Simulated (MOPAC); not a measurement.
# A MOPAC job on CH7N3 (SMILES NC(N)N)

Wanted: the vertical excitations of CH7N3.

The calculation is run with MOPAC 23.2.5.

3 further runs of the same task are left out: 1 that didn't finish, 2 set aside as unsound or not needed.

## (1) Starting point

CH7N3 has 11 atoms, charge 0, and is taken as a singlet. As SMILES, `NC(N)N`. The coordinates come from a GFN2-xTB relaxation. This is one conformer, not always the lowest.

Bond lengths: N1–C2 1.451 Å, C2–N3 1.451 Å, C2–N4 1.451 Å, N1–H5 1.017 Å, N1–H6 1.013 Å, C2–H7 1.097 Å, N3–H8 1.013 Å, N3–H9 1.017 Å, N4–H10 1.013 Å, N4–H11 1.016 Å. Some angles: N1–C2–N3 111.3°, N1–C2–N4 111.4°, N3–C2–N4 111.3°, N1–C2–H7 107.5°, N3–C2–H7 107.6°, N4–C2–H7 107.5°, C2–N1–H5 109.8°, C2–N1–H6 110.1°, C2–N3–H8 110.1°, C2–N3–H9 109.8°.

## (2) The job

ch7n3.mop reads:

```
RM1 SINGLET C.I.=(27,2) ITRY=64 1SCF EPS=2.27 MECI AUX(PRECISION=6) T=10M THREADS=1


N -0.874390 1 1.053980 1 -0.207450 1
C 0.281700 1 0.259800 1 0.164270 1
N -0.055920 1 -0.722360 1 1.178160 1
N 0.888690 1 -0.365680 1 -0.995570 1
H -1.633500 1 0.443250 1 -0.498260 1
H -1.202270 1 1.584620 1 0.590440 1
H 1.023990 1 0.941030 1 0.597710 1
H 0.785550 1 -1.164110 1 1.528290 1
H -0.633770 1 -1.452840 1 0.770240 1
H 1.223770 1 0.342720 1 -1.636980 1
H 0.196160 1 -0.920400 1 -1.490850 1
```

Started as:

```sh
mopac ch7n3.mop
```

ch7n3.out:

```text
MOPAC v23.2.5
RM1 CALCULATION RESULTS

 *  RM1        - The RM1 Hamiltonian to be used
 *  SINGLET    - SPIN STATE DEFINED AS A SINGLET
 *  C.I.=(N,M) - 2 DOUBLY FILLED LEVELS USED IN A C.I. INVOLVING 27 M.O.'S
 *  EPS=2.27   - USE COSMO IMPLICIT SOLVATION MODEL
 *  1SCF       - DO 1 SCF AND THEN STOP
 *  THREADS=1  - MULTI-THREADING NOT USED
 *  ITRY=      - DO A MAXIMUM OF    64 ITERATIONS FOR SCF
 *  AUX        - OUTPUT AUXILIARY INFORMATION
 *  MECI       - M.E.C.I. WORKING TO BE PRINTED
RM1 SINGLET C.I.=(27,2) ITRY=64 1SCF EPS=2.27 MECI AUX(PRECISION=6) T=10M THREADS=1

   ATOM   CHEMICAL          X               Y               Z
  NUMBER   SYMBOL      (ANGSTROMS)     (ANGSTROMS)     (ANGSTROMS)

     1       N         -0.87439000  *   1.05398000  *  -0.20745000  *
     2       C          0.28170000  *   0.25980000  *   0.16427000  *
     3       N         -0.05592000  *  -0.72236000  *   1.17816000  *
     4       N          0.88869000  *  -0.36568000  *  -0.99557000  *
     5       H         -1.63350000  *   0.44325000  *  -0.49826000  *
     6       H         -1.20227000  *   1.58462000  *   0.59044000  *
     7       H          1.02399000  *   0.94103000  *   0.59771000  *
     8       H          0.78555000  *  -1.16411000  *   1.52829000  *
     9       H         -0.63377000  *  -1.45284000  *   0.77024000  *
    10       H          1.22377000  *   0.34272000  *  -1.63698000  *
    11       H          0.19616000  *  -0.92040000  *  -1.49085000  *

          CARTESIAN COORDINATES

    NO.       ATOM           X           Y           Z

     1         N         -0.8744      1.0540     -0.2075
     2         C          0.2817      0.2598      0.1643
     3         N         -0.0559     -0.7224      1.1782
     4         N          0.8887     -0.3657     -0.9956
     5         H         -1.6335      0.4432     -0.4983
     6         H         -1.2023      1.5846      0.5904
     7         H          1.0240      0.9410      0.5977
     8         H          0.7855     -1.1641      1.5283
     9         H         -0.6338     -1.4528      0.7702
    10         H          1.2238      0.3427     -1.6370
    11         H          0.1962     -0.9204     -1.4909

           Empirical Formula: C H7 N3  =    11 atoms

      MOLECULAR POINT GROUP   :   C3

 SINGLET STATE CALCULATION

      RHF CALCULATION, NO. OF DOUBLY OCCUPIED LEVELS = 13

          Number of doubly-occupied levels requested in C.I.: 2
          Total number of M.O.s requested in C.I.:           27
          Calculated number of empty M.O.s requested in C.I.:25
          Index of highest M.O. requested in C.I.:           38
          Number of M.O.s in system:                         23

          NUMBER OF M.O.s REQUESTED IN C.I. IS GREATER THAN THE NUMBER OF ORBITALS

 *                                                                            *
 *     Error and normal termination messages reported in this calculation     *
 *                                                                            *
 * NUMBER OF M.O.s REQUESTED IN C.I. IS GREATER THAN THE NUMBER OF ORBITALS   *
 * JOB ENDED NORMALLY                                                         *
 *                                                                            *

 TOTAL JOB TIME:             0.00 SECONDS

 == MOPAC DONE ==
```

Wall time 0.02 s (1 thread of Intel Xeon 6975P-C (Granite Rapids), shared host).

## (3) Diagnosis

The program refused the input.

What is wrong: the space asked for is larger than the program or the molecule allows.
